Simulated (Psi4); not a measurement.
**MP2/STO-3G (density fitting, density fitting for correlation, sweep point 1) run of BNH2O (SMILES BN=O)**

Aim: the vertical ionisation energy of BNH2O at MP2/STO-3G (density fitting, density fitting for correlation, sweep point 1), from 2 runs. The job is set up through a Python script.

The results are computed with Psi4 1.11.

## 1. The molecule

BNH2O has 5 atoms, charge 0, and is taken as a singlet. As SMILES, `BN=O`. Geometry: relaxed at GFN2-xTB.

Bond lengths: B1–N2 1.295 Å, N2–O3 1.192 Å, B1–H4 1.165 Å, B1–H5 1.166 Å. Angles: B1–N2–O3 179.9°, N2–B1–H4 118.8°, N2–B1–H5 118.8°, H4–B1–H5 122.4°.

## 2. A single-point energy at MP2/STO-3G (density fitting, density fitting for correlation, sweep point 1)

Contents of run.py:

```python
import psi4

psi4.set_memory(1600000000)
psi4.set_num_threads(1)
psi4.set_output_file('bh2no.out', False)

mol = psi4.geometry("""
0 1
B     -0.303260     0.384710    -0.206480
N      0.435210    -0.552070     0.296940
O      1.113730    -1.415380     0.760240
H     -1.158940     0.091910    -0.941520
H     -0.086740     1.490830     0.090820
units angstrom
symmetry c1
""")

psi4.set_options({
    'puream': True,
    'scf_type': 'df',
    'num_frozen_docc': 3,
})

E = psi4.energy('mp2/STO-3G')
print('E =', round(E, 9))
```

Launch:

```sh
python run.py
```

bh2no.out:

```text
[...]
  Running in c1 symmetry.
[...]
  Nuclear repulsion =   58.612788367927152
[...]
  Multiplicity = 1
[...]
  Nalpha       = 11
  Nbeta        = 11
[...]
    Number of basis functions: 17
[...]
   @DF-RHF iter   1:  -152.95842863745349   -1.67736e+00   1.82219e-02 ADIIS/DIIS
[...]
   @DF-RHF iter  11:  -153.02728489059982   -8.24230e-13   6.01814e-09 DIIS
[...]
    Orbital Energies [Eh]
    ---------------------
    Doubly Occupied:
       1A    -20.438632     2A    -15.508788     3A     -7.412400
       4A     -1.484925     5A     -1.006226     6A     -0.685714
       7A     -0.641111     8A     -0.588615     9A     -0.556755
      10A     -0.435927    11A     -0.316653
[...]
  @DF-RHF Final Energy:  -153.02728489059982
   => Energetics <=
    Nuclear Repulsion Energy =             58.6127883679271520
    One-Electron Energy =                -325.1286561982093417
    Two-Electron Energy =                 113.4885829396824022
    Total Energy =                       -153.0272848905998160
[...]
 Multipole Moments:
 ------------------------------------------------------------------------------------
     Multipole            Electronic (a.u.)      Nuclear  (a.u.)        Total (a.u.)
 ------------------------------------------------------------------------------------
 L = 1.  Multiply by 2.5417464519 to convert [e a0] to [Debye]
 Dipole X            :          1.3144799           -1.2889368            0.0255431
 Dipole Y            :         -1.6711266            1.6382498           -0.0328767
 Dipole Z            :          0.8986948           -0.8807805            0.0179144
 Magnitude           :                                                    0.0453239
[...]
```

The script printed:

```text
E = -153.192026339
```

It took 2.1 s on 1 thread of Intel Xeon Platinum 8259CL at 2.50GHz (Skylake/Cascade Lake), shared host; peak memory 0.18 GiB.

## 3. The doublet cation

Contents of job.py:

```python
import psi4

psi4.set_memory(1600000000)
psi4.set_num_threads(1)
psi4.core.set_output_file('output.dat', False)

molecule = psi4.geometry("""
1 2
B     -0.303260     0.384710    -0.206480
N      0.435210    -0.552070     0.296940
O      1.113730    -1.415380     0.760240
H     -1.158940     0.091910    -0.941520
H     -0.086740     1.490830     0.090820
symmetry c1
""")

psi4.set_options(dict(basis='STO-3G', reference='uhf', puream=True, scf_type='df', num_frozen_docc=3, maxiter=150))

e_tot, wfn = psi4.energy("mp2", return_wfn=True)
print('E =', round(e_tot, 9))
```

Launch:

```sh
python job.py
```

output.dat:

```text
[...]
  Running in c1 symmetry.
[...]
  Nuclear repulsion =   58.612788367927152
[...]
  Multiplicity = 2
[...]
  Nalpha       = 11
  Nbeta        = 10
[...]
    Number of basis functions: 17
[...]
   @DF-UHF iter   1:  -152.63750038333492   -1.35643e+00   2.33144e-02 ADIIS/DIIS
[...]
   @DF-UHF iter  21:  -152.76804660093688   -5.68434e-13   3.56571e-09 DIIS
[...]
   @S^2 Observed:                9.491364897E-01
[...]
    Orbital Energies [Eh]
    ---------------------
    Alpha Occupied:
       1A    -21.043483     2A    -15.954227     3A     -7.792847
       4A     -1.976572     5A     -1.410600     6A     -1.136866
       7A     -1.129701     8A     -1.059054     9A     -0.850806
      10A     -0.783026    11A     -0.780731
    Alpha Virtual:
      12A     -0.212877    13A     -0.012735    14A      0.195485
      15A      0.443402    16A      0.548859    17A      0.691693
    Beta Occupied:
[...]
  @DF-UHF Final Energy:  -152.76804660093688
   => Energetics <=
    Nuclear Repulsion Energy =             58.6127883679271520
    One-Electron Energy =                -316.2720248748810832
    Two-Electron Energy =                 104.8911899060170327
    Total Energy =                       -152.7680466009368843
  UHF NO Occupations:
  HONO-2 :    9  A 1.9985594
  HONO-1 :   10  A 1.8991447
[...]
 Multipole Moments:
 ------------------------------------------------------------------------------------
     Multipole            Electronic (a.u.)      Nuclear  (a.u.)        Total (a.u.)
 ------------------------------------------------------------------------------------
 L = 1.  Multiply by 2.5417464519 to convert [e a0] to [Debye]
 Dipole X            :          1.0660296           -1.2889368           -0.2229072
 Dipole Y            :         -1.3555277            1.6382498            0.2827222
 Dipole Z            :          0.7294130           -0.8807805           -0.1513674
 Magnitude           :                                                    0.3905529
[...]
```

Standard output:

```text
E = -152.913227158
```

Wall time 2.3 s (1 thread of Intel Xeon Platinum 8259CL at 2.50GHz (Skylake/Cascade Lake), shared host); peak memory 0.18 GiB.

## 4. Results

Level: MP2/STO-3G (density fitting, density fitting for correlation, sweep point 1), 3 core orbitals frozen.

| quantity | value |
| --- | --- |
| singlet BNH2O: total energy | -153.19203 Eh |
| singlet BNH2O: HOMO energy (Hartree–Fock orbitals) | -8.62 eV |
| singlet BNH2O: LUMO energy (Hartree–Fock orbitals) | 4.97 eV |
| singlet BNH2O: HOMO–LUMO gap (Hartree–Fock orbitals) | 13.58 eV |
| singlet BNH2O: correlation energy (3 core orbitals frozen) | -164.7 mEh |
| doublet cation: total energy | -152.91323 Eh |
| doublet cation: HOMO energy (Hartree–Fock orbitals) (highest over α and β) | -20.51 eV |
| doublet cation: LUMO energy (Hartree–Fock orbitals) (lowest over α and β) | -5.79 eV |
| doublet cation: correlation energy (3 core orbitals frozen) | -145.2 mEh |
| doublet cation: ⟨S²⟩ of the reference determinant | 0.949 |
| vertical ionisation energy (to the doublet cation) | 7.587 eV |

In words: The vertical ionisation energy comes to 7.59 eV (175 kcal/mol). In a minimal basis such a difference can be off by several eV, whatever the method. ⟨S²⟩ (doublet cation) is 0.95 where a pure doublet has 0.75: the reference is spin-contaminated.
